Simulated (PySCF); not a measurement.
Donors bound to Al(Cl)3. Isolated molecules, 0 K electronic values unless said otherwise. One relaxed conformer stands for each flexible species; it need not be the lowest. Strings in code marks are SMILES.

A: adduct with CH3OH
B: adduct with pyridine ([Al(Cl)3(pyridine)])
C: adduct with H2O ([Al(Cl)3(H2O)])
D: free Lewis acid (`[Cl][Al]([Cl])[Cl]`)
E: adduct with CH3CN
F: free base CH3CN (`CC#N`)

Task: Rank these by LUMO (lowest first), as PBE-D3(BJ)/def2-TZVP // PBE0-D3(BJ)/def2-SVP (PySCF 2.14.0) gives it.

Result: B (-3.47 eV), E (-2.55 eV), D (-2.19 eV), C (-1.71 eV), A (-1.33 eV), F (-0.27 eV)
